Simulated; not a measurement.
## Molecular dynamics of H$_{3}$N$_{2}$P

input.yaml

```yaml
crystal:
  periodic: [false, false, false]
  atoms:
    - { symbol: "N", position_ang: [-0.313518, -0.189394, -3.254612] }
    - { symbol: "N", position_ang: [-0.153979, 0.130223, -2.097558] }
    - { symbol: P, position_ang: [-0.035205, 0.335068, 2.005166] }
    - { symbol: H, position_ang: [-0.225681, -1.006861, 2.5085] }
    - { symbol: H, position_ang: [1.107149, -0.220248, 1.433527] }
    - { symbol: H, position_ang: [-0.799647, 0.11809, 0.827413] }
basis:
  gaussian: { orbitals: STO-3G }
hamiltonian:
  xc: pbe
md:
  timestep: 1.0
  n_steps: 266
  ensemble: nve
  temperature: 300.0
  initial_velocities: maxwell_boltzmann
  seed: 385627
scf:
  lower_state_search: "off"
```

Command:

```bash
$ dft run input.yaml --threads 1 --pin off --max-ram 2048MiB --backend cpu --events-out ev --progress --plain --runs-dir out
```

It goes on from the last frame of an earlier run, with new velocities.

Output, in part (one step line in 5, the closing report, with atoms numbered from 0):

```
md step     0: t =     0.00 fs  T =   300.0 K  F+E_penalty+E_count = -12164.33692920 eV  E_kin = 0.155112 eV  conserved = -12164.18181720 eV  (12 SCF iters)
md step     5: t =     5.00 fs  T =   352.8 K  F+E_penalty+E_count = -12164.36313771 eV  E_kin = 0.182427 eV  conserved = -12164.18071042 eV  (18 SCF iters)
md step    10: t =    10.00 fs  T =   247.9 K  F+E_penalty+E_count = -12164.30787872 eV  E_kin = 0.128195 eV  conserved = -12164.17968406 eV  (17 SCF iters)
md step    15: t =    15.00 fs  T =   321.7 K  F+E_penalty+E_count = -12164.34682842 eV  E_kin = 0.166311 eV  conserved = -12164.18051737 eV  (18 SCF iters)
md step    20: t =    20.00 fs  T =   369.7 K  F+E_penalty+E_count = -12164.37370125 eV  E_kin = 0.191141 eV  conserved = -12164.18256071 eV  (18 SCF iters)
md step    25: t =    25.00 fs  T =   347.9 K  F+E_penalty+E_count = -12164.36260032 eV  E_kin = 0.179883 eV  conserved = -12164.18271774 eV  (18 SCF iters)
md step    30: t =    30.00 fs  T =   353.2 K  F+E_penalty+E_count = -12164.36341215 eV  E_kin = 0.182630 eV  conserved = -12164.18078232 eV  (18 SCF iters)
md step    35: t =    35.00 fs  T =   231.9 K  F+E_penalty+E_count = -12164.29914610 eV  E_kin = 0.119897 eV  conserved = -12164.17924869 eV  (18 SCF iters)
md step    40: t =    40.00 fs  T =   350.3 K  F+E_penalty+E_count = -12164.36206848 eV  E_kin = 0.181099 eV  conserved = -12164.18096904 eV  (18 SCF iters)
md step    45: t =    45.00 fs  T =   328.0 K  F+E_penalty+E_count = -12164.35149369 eV  E_kin = 0.169574 eV  conserved = -12164.18191984 eV  (18 SCF iters)
md step    50: t =    50.00 fs  T =   357.0 K  F+E_penalty+E_count = -12164.36717982 eV  E_kin = 0.184608 eV  conserved = -12164.18257183 eV  (18 SCF iters)
md step    55: t =    55.00 fs  T =   377.3 K  F+E_penalty+E_count = -12164.37652657 eV  E_kin = 0.195065 eV  conserved = -12164.18146196 eV  (18 SCF iters)
md step    60: t =    60.00 fs  T =   211.1 K  F+E_penalty+E_count = -12164.28829623 eV  E_kin = 0.109157 eV  conserved = -12164.17913940 eV  (18 SCF iters)
md step    65: t =    65.00 fs  T =   354.0 K  F+E_penalty+E_count = -12164.36410520 eV  E_kin = 0.183030 eV  conserved = -12164.18107511 eV  (18 SCF iters)
md step    70: t =    70.00 fs  T =   308.6 K  F+E_penalty+E_count = -12164.34109426 eV  E_kin = 0.159562 eV  conserved = -12164.18153233 eV  (18 SCF iters)
md step    75: t =    75.00 fs  T =   333.9 K  F+E_penalty+E_count = -12164.35439556 eV  E_kin = 0.172655 eV  conserved = -12164.18174076 eV  (17 SCF iters)
md step    80: t =    80.00 fs  T =   382.9 K  F+E_penalty+E_count = -12164.38000091 eV  E_kin = 0.197957 eV  conserved = -12164.18204357 eV  (18 SCF iters)
md step    85: t =    85.00 fs  T =   228.1 K  F+E_penalty+E_count = -12164.29785882 eV  E_kin = 0.117943 eV  conserved = -12164.17991554 eV  (18 SCF iters)
md step    90: t =    90.00 fs  T =   330.7 K  F+E_penalty+E_count = -12164.35158232 eV  E_kin = 0.170995 eV  conserved = -12164.18058717 eV  (18 SCF iters)
md step    95: t =    95.00 fs  T =   289.5 K  F+E_penalty+E_count = -12164.33076439 eV  E_kin = 0.149681 eV  conserved = -12164.18108389 eV  (18 SCF iters)
md step   100: t =   100.00 fs  T =   332.8 K  F+E_penalty+E_count = -12164.35342474 eV  E_kin = 0.172059 eV  conserved = -12164.18136574 eV  (18 SCF iters)
md step   105: t =   105.00 fs  T =   357.2 K  F+E_penalty+E_count = -12164.36670689 eV  E_kin = 0.184682 eV  conserved = -12164.18202524 eV  (18 SCF iters)
md step   110: t =   110.00 fs  T =   264.6 K  F+E_penalty+E_count = -12164.31786424 eV  E_kin = 0.136831 eV  conserved = -12164.18103314 eV  (18 SCF iters)
md step   115: t =   115.00 fs  T =   322.9 K  F+E_penalty+E_count = -12164.34725092 eV  E_kin = 0.166945 eV  conserved = -12164.18030640 eV  (18 SCF iters)
md step   120: t =   120.00 fs  T =   259.0 K  F+E_penalty+E_count = -12164.31434806 eV  E_kin = 0.133931 eV  conserved = -12164.18041728 eV  (18 SCF iters)
md step   125: t =   125.00 fs  T =   356.9 K  F+E_penalty+E_count = -12164.36623914 eV  E_kin = 0.184530 eV  conserved = -12164.18170871 eV  (18 SCF iters)
md step   130: t =   130.00 fs  T =   319.5 K  F+E_penalty+E_count = -12164.34674834 eV  E_kin = 0.165178 eV  conserved = -12164.18156999 eV  (18 SCF iters)
md step   135: t =   135.00 fs  T =   291.9 K  F+E_penalty+E_count = -12164.33256114 eV  E_kin = 0.150921 eV  conserved = -12164.18164053 eV  (17 SCF iters)
md step   140: t =   140.00 fs  T =   344.8 K  F+E_penalty+E_count = -12164.35913987 eV  E_kin = 0.178283 eV  conserved = -12164.18085651 eV  (18 SCF iters)
md step   145: t =   145.00 fs  T =   222.0 K  F+E_penalty+E_count = -12164.29460687 eV  E_kin = 0.114787 eV  conserved = -12164.17981967 eV  (18 SCF iters)
md step   150: t =   150.00 fs  T =   389.1 K  F+E_penalty+E_count = -12164.38336537 eV  E_kin = 0.201192 eV  conserved = -12164.18217360 eV  (18 SCF iters)
md step   155: t =   155.00 fs  T =   291.1 K  F+E_penalty+E_count = -12164.33169033 eV  E_kin = 0.150531 eV  conserved = -12164.18115962 eV  (18 SCF iters)
md step   160: t =   160.00 fs  T =   282.7 K  F+E_penalty+E_count = -12164.32748211 eV  E_kin = 0.146188 eV  conserved = -12164.18129375 eV  (18 SCF iters)
md step   165: t =   165.00 fs  T =   390.1 K  F+E_penalty+E_count = -12164.38359761 eV  E_kin = 0.201685 eV  conserved = -12164.18191265 eV  (18 SCF iters)
md step   170: t =   170.00 fs  T =   202.7 K  F+E_penalty+E_count = -12164.28462853 eV  E_kin = 0.104795 eV  conserved = -12164.17983321 eV  (18 SCF iters)
md step   175: t =   175.00 fs  T =   393.9 K  F+E_penalty+E_count = -12164.38574261 eV  E_kin = 0.203638 eV  conserved = -12164.18210502 eV  (18 SCF iters)
md step   180: t =   180.00 fs  T =   293.7 K  F+E_penalty+E_count = -12164.33297787 eV  E_kin = 0.151847 eV  conserved = -12164.18113132 eV  (18 SCF iters)
md step   185: t =   185.00 fs  T =   253.0 K  F+E_penalty+E_count = -12164.31125373 eV  E_kin = 0.130808 eV  conserved = -12164.18044544 eV  (18 SCF iters)
md step   190: t =   190.00 fs  T =   403.4 K  F+E_penalty+E_count = -12164.39080191 eV  E_kin = 0.208570 eV  conserved = -12164.18223205 eV  (18 SCF iters)
md step   195: t =   195.00 fs  T =   229.0 K  F+E_penalty+E_count = -12164.29912402 eV  E_kin = 0.118419 eV  conserved = -12164.18070530 eV  (18 SCF iters)
md step   200: t =   200.00 fs  T =   381.5 K  F+E_penalty+E_count = -12164.37910256 eV  E_kin = 0.197229 eV  conserved = -12164.18187379 eV  (18 SCF iters)
md step   205: t =   205.00 fs  T =   292.5 K  F+E_penalty+E_count = -12164.33227609 eV  E_kin = 0.151232 eV  conserved = -12164.18104376 eV  (19 SCF iters)
md step   210: t =   210.00 fs  T =   250.0 K  F+E_penalty+E_count = -12164.30928687 eV  E_kin = 0.129284 eV  conserved = -12164.18000274 eV  (18 SCF iters)
md step   215: t =   215.00 fs  T =   371.5 K  F+E_penalty+E_count = -12164.37352575 eV  E_kin = 0.192094 eV  conserved = -12164.18143149 eV  (18 SCF iters)
md step   220: t =   220.00 fs  T =   258.9 K  F+E_penalty+E_count = -12164.31540876 eV  E_kin = 0.133883 eV  conserved = -12164.18152533 eV  (18 SCF iters)
md step   225: t =   225.00 fs  T =   395.3 K  F+E_penalty+E_count = -12164.38673910 eV  E_kin = 0.204386 eV  conserved = -12164.18235300 eV  (18 SCF iters)
md step   230: t =   230.00 fs  T =   277.6 K  F+E_penalty+E_count = -12164.32432750 eV  E_kin = 0.143516 eV  conserved = -12164.18081110 eV  (19 SCF iters)
md step   235: t =   235.00 fs  T =   264.7 K  F+E_penalty+E_count = -12164.31685950 eV  E_kin = 0.136850 eV  conserved = -12164.18000917 eV  (18 SCF iters)
md step   240: t =   240.00 fs  T =   333.9 K  F+E_penalty+E_count = -12164.35302517 eV  E_kin = 0.172653 eV  conserved = -12164.18037255 eV  (18 SCF iters)
md step   245: t =   245.00 fs  T =   262.7 K  F+E_penalty+E_count = -12164.31737714 eV  E_kin = 0.135824 eV  conserved = -12164.18155352 eV  (18 SCF iters)
md step   250: t =   250.00 fs  T =   424.0 K  F+E_penalty+E_count = -12164.40255817 eV  E_kin = 0.219246 eV  conserved = -12164.18331224 eV  (18 SCF iters)
md step   255: t =   255.00 fs  T =   270.9 K  F+E_penalty+E_count = -12164.32090552 eV  E_kin = 0.140061 eV  conserved = -12164.18084484 eV  (18 SCF iters)
md step   260: t =   260.00 fs  T =   283.0 K  F+E_penalty+E_count = -12164.32652247 eV  E_kin = 0.146326 eV  conserved = -12164.18019650 eV  (18 SCF iters)
md step   265: t =   265.00 fs  T =   312.5 K  F+E_penalty+E_count = -12164.34149158 eV  E_kin = 0.161597 eV  conserved = -12164.17989475 eV  (18 SCF iters)
md step   266: t =   266.00 fs  T =   294.1 K  F+E_penalty+E_count = -12164.33199788 eV  E_kin = 0.152068 eV  conserved = -12164.17993013 eV  (18 SCF iters)
Total energy: -12164.33201772 eV, -447.0309563709 hartree
Atom 0 at    -0.744255    -0.372991    -3.233653 Å, force     1.107486     0.740914    -0.353096 eV/Å
Atom 1 at     0.225908     0.276368    -3.542736 Å, force    -1.107705    -0.740856     0.353906 eV/Å
Atom 2 at    -0.037852     0.317287     2.495127 Å, force     1.700658    -0.305853     0.369640 eV/Å
Atom 3 at     1.193396    -0.492268     2.617509 Å, force    -1.016860     0.824517    -0.288879 eV/Å
Atom 4 at    -0.710487    -0.677083     3.250936 Å, force    -0.139580     0.249527     0.418765 eV/Å
Atom 5 at     0.386830     1.127142     3.636223 Å, force    -0.543999    -0.768249    -0.500335 eV/Å
Dipole moment:     0.026061    -0.045085     0.118385 e Å
```

The run went to its last step. The conserved energy stayed within 0.49 meV per atom of its start (net change 0.31 meV per atom), so the integration is sound. A run of 0.27 ps of so small a system gives no equilibrium averages. Limits of this set-up: minimal basis.

The same pairs are bonded in the first frame and the last. Pairs count as bonded within 1.25 times the sum of covalent radii (0.12 Å more for H–H).

Last frame:

```xyz
6
Properties=species:S:1:pos:R:3
N -0.744 -0.373 -3.234
N 0.226 0.276 -3.543
P -0.038 0.317 2.495
H 1.193 -0.492 2.618
H -0.711 -0.677 3.251
H 0.387 1.127 3.636
```

The run took 88 s on 1 thread of Arm Neoverse V2, with other jobs on the host, peak memory 0.18 GiB.
